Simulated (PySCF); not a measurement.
## [C5H10]+: g tensor and hyperfine couplings

Species: C5H10 (charge +1 and doublet state).
Atom-mapped SMILES: `[CH2:1][CH+:2][CH:3]([CH3:4])[CH3:5]` (hydrogens: H6, H7 on C1; H8 on C2; H9 on C3; H10, H11, H12 on C4; H13, H14, H15 on C5)

Cartesian coordinates in Å at the GFN2-xTB level; atoms count from 1:
```
atom  x, y, z in Å
C1     2.180    0.102   -0.179
C2     1.055   -0.622   -0.087
C3    -0.290   -0.106    0.287
C4    -0.571    1.349   -0.004
C5    -1.442   -1.036   -0.025
H6     2.271    1.110    0.199
H7     3.065   -0.297   -0.654
H8     1.087   -1.688   -0.287
H9    -0.175   -0.178    1.399
H10    0.209    2.006    0.375
H11   -1.528    1.649    0.416
H12   -0.631    1.518   -1.082
H13   -1.634   -1.036   -1.102
H14   -2.364   -0.699    0.446
H15   -1.238   -2.061    0.277
```

The hyperfine couplings belong to this conformer and change with its torsions.

Computed with UKS B3LYP, pcH-1 on C H, non-relativistic, mean-field spin-orbit, GIAO in PySCF 2.14.0. One conformer (not necessarily the lowest) at the GFN2-xTB geometry, without solvent, vibrations or thermal averaging. The geometry wasn't refined by DFT: couplings that depend on bond lengths, twists or pyramidal angles can differ widely from those at the functional's own minimum, by a factor of two or more for some ions and for spin on atoms past the first row. The frame is twisted about the C1–C2 bond at this geometry (dihedral H6–C1–C2–C3 = 13°); couplings at other torsion angles weren't computed. Stability of the SCF solution: not tested.

| Quantity | Value |
| --- | --- |
| g1, g2, g3 | 2.00227, 2.00282, 2.00356 |
| g_iso | 2.00288 |
| Form of g | rhombic: the two nearest values differ by 42 % of g3 − g1 |
| ⟨S²⟩ | 0.7545 (exact 0.7500) |
| HOMO–LUMO gap, α and β orbitals | 6.73, 3.15 eV |
| Total energy | -196.21267 Eh |

Hyperfine couplings atom by atom, in mT; T1 to T3 are the principal values of the dipolar part (MHz turned into mT with g_iso):

| atom | isotope | a_iso | T1 | T2 | T3 | Mulliken spin population |
| --- | --- | --- | --- | --- | --- | --- |
| C1 | 13C | 1.11 | -1.63 | -1.55 | 3.19 | 0.54 |
| C2 | 13C | 0.05 | -0.97 | -0.70 | 1.67 | 0.24 |
| C3 | 13C | 0.07 | -0.46 | -0.40 | 0.85 | 0.05 |
| C4 | 13C | 0.26 | -0.09 | -0.08 | 0.17 | 0.01 |
| C5 | 13C | 0.12 | -0.11 | -0.09 | 0.20 | 0.01 |
| H6 | 1H | -0.64 | -0.72 | -0.22 | 0.94 | -0.02 |
| H7 | 1H | -0.58 | -0.76 | -0.21 | 0.97 | -0.02 |
| H8 | 1H | 0.33 | -0.40 | -0.24 | 0.64 | 0.00 |
| H9 | 1H | 12.48 | -0.37 | -0.18 | 0.55 | 0.13 |
| H10 | 1H | 0.44 | -0.14 | -0.03 | 0.17 | 0.00 |
| H11 | 1H | -0.09 | -0.09 | -0.05 | 0.14 | 0.00 |
| H12 | 1H | 1.46 | -0.10 | -0.01 | 0.11 | 0.02 |
| H13 | 1H | 2.11 | -0.10 | 0.00 | 0.10 | 0.03 |
| H14 | 1H | 0.13 | -0.10 | -0.07 | 0.17 | 0.00 |
| H15 | 1H | 0.09 | -0.08 | -0.07 | 0.15 | 0.00 |

The Mulliken spin populations are largest on C1 (+0.54), C2 (+0.24) and H9 (+0.13). The angles at C1 add up to 360.0°, so it is planar.

The SMILES `[CH2][CH+]C(C)C` draws the unpaired electron on C1, whose computed spin population is only +0.54.

Axes: g1 points within 12° of the C3–H9 bond and g3 points within 6° of the C1–C2 bond.

Under fast tumbling the dipolar parts average out, and these isotropic splittings remain: 1 × 1H (H9, I = 1/2, 2 lines) with 12.48 mT, 6 × 1H (H10 (×6), I = 1/2, 7 lines) with 0.69 mT, 1 × 1H (H6, I = 1/2, 2 lines) with 0.64 mT, 1 × 1H (H7, I = 1/2, 2 lines) with 0.58 mT and 1 × 1H (H8, I = 1/2, 2 lines) with 0.33 mT.

Nuclei that the bonding pattern makes equivalent are averaged, as if the motion that swaps them (rotation, inversion, ring flip) were fast. H6 and H7 aren't averaged: C1 is flat or nearly so (angle sum 360°), and its turn about the short C1–C2 bond (1.34 Å) is taken as slow. The six 1H nuclei of mean +19.3 MHz run from -2.6 to 59.2 MHz in the frozen geometry.

The 13C coupling of C1 (31.1 MHz) shows only in satellite lines or after enrichment, since that isotope makes up about 1.07 % of natural carbon.

Time and hardware: the PySCF run behind this (15 atoms in its input) took 30 s of wall time on one thread of Arm Neoverse V2, with a peak memory of 0.81 GiB. The host was shared with other jobs.
